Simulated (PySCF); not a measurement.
# OF (Oxygen monofluoride) at U-wB97X/aug-cc-pVTZ

Aim: the vertical electron affinity of OF (Oxygen monofluoride) at U-wB97X/aug-cc-pVTZ, from 2 runs. The job is set up through a Python script.

The results are computed with PySCF 2.14.0.

1 further run of the same task is left out (set aside as unsound or not needed). Runs told in other sessions of the task aren't counted.

### Step 1. The system as given

OF: 2 atoms, total charge 0, spin state doublet. As SMILES, `[O]F`. The coordinates come from a GFN2-xTB relaxation.

Bond lengths: O1–F2 1.298 Å.

### Step 2. A single-point energy at U-wB97X/aug-cc-pVTZ

The input, calc.py:

```python
from pyscf import gto, dft

mol = gto.M(
    atom='''
O      0.000000     0.000000     0.000000
F      0.000000     0.000000     2.453715
''',
    unit='bohr',
    basis='aug-cc-pvtz',
    verbose=4,
    max_memory=1860,
    spin=1,
)

ks = dft.UKS(mol, xc='wb97x')
ks.conv_tol = 1e-10
ks.grids.level = 5
ks.kernel()
if not ks.converged:
    ks = ks.newton().run(ks.mo_coeff, ks.mo_occ)

energy = ks.e_tot
print('Final energy', energy)
```

Command:

```bash
OMP_NUM_THREADS=1 python calc.py
```

The log of the run:

```text
PySCF version 2.14.0

[INPUT] num. atoms = 2
[INPUT] num. electrons = 17
[INPUT] charge = 0
[INPUT] spin (= nelec alpha-beta = 2S) = 1
[INPUT] symmetry False subgroup None
[INPUT] Mole.unit = bohr
[INPUT] Symbol           X                Y                Z      unit          X                Y                Z       unit  Magmom
[INPUT]  1 O      0.000000000000   0.000000000000   0.000000000000 AA    0.000000000000   0.000000000000   0.000000000000 Bohr   0.0
[INPUT]  2 F      0.000000000000   0.000000000000   1.298450060093 AA    0.000000000000   0.000000000000   2.453715000000 Bohr   0.0

nuclear repulsion = 29.3432611366846
number of shells = 26
number of NR pGTOs = 116
number of NR cGTOs = 92
basis = aug-cc-pvtz
ecp = {}

[... 32 lines left out ...]
WARN: beta  nocc = 8  HOMO -0.329190259788479 >= LUMO -0.32919025978847
[... 1 line left out ...]
WARN: HOMO -0.329190259788467 >= LUMO -0.32919025978847
[... 50 lines left out ...]
converged SCF energy = -174.903281274404  <S^2> = 0.75362279  2S+1 = 2.0036195
Final energy -174.90328127440443
```

It took 9.9 s on 1 thread of Intel Xeon 6975P-C (Granite Rapids), shared host; peak memory 0.44 GiB.

### Step 3. The singlet anion at the same level

The input, calc.py:

```python
from pyscf import gto, dft

mol = gto.M(
    atom='O 0.000000 0.000000 0.000000; F 0.000000 0.000000 1.298450',
    verbose=3,
    charge=-1,
    spin=0,
    basis='aug-cc-pvtz',
    max_memory=1860,
)

mf = dft.RKS(mol, xc='wb97x')
mf.conv_tol = 1e-10
mf.grids.level = 5
mf.kernel()
if not mf.converged:
    mf = mf.newton().run(mf.mo_coeff, mf.mo_occ)

e_final = mf.e_tot
print(f'total energy: {e_final:.8f} hartree')
```

Command:

```bash
OMP_NUM_THREADS=1 python calc.py
```

The log of the run:

```text
converged SCF energy = -174.959502054498
total energy: -174.95950205 hartree
```

It took 6.9 s on 1 thread of Intel Xeon 6975P-C (Granite Rapids), shared host; peak memory 0.42 GiB.

### Step 4. Summary of results

Level: U-wB97X/aug-cc-pVTZ.

```
                                                            quantity          value
                                            doublet OF: total energy  -174.90328 Eh
                                           doublet OF: dipole moment         0.17 D
                      doublet OF: HOMO energy (highest over α and β)      -11.54 eV
                       doublet OF: LUMO energy (lowest over α and β)       -2.04 eV
                                                    doublet OF: ⟨S²⟩          0.754
                                         singlet anion: total energy  -174.95950 Eh
                                          singlet anion: HOMO energy       -1.24 eV
                                          singlet anion: LUMO energy        7.83 eV
singlet anion: HOMO–LUMO gap (to an unbound level, set by the basis)        9.07 eV
                   vertical electron affinity (to the singlet anion)       1.530 eV
```

**Reading.** At fixed nuclei the extra electron is bound by 1.53 eV (148 kJ/mol).
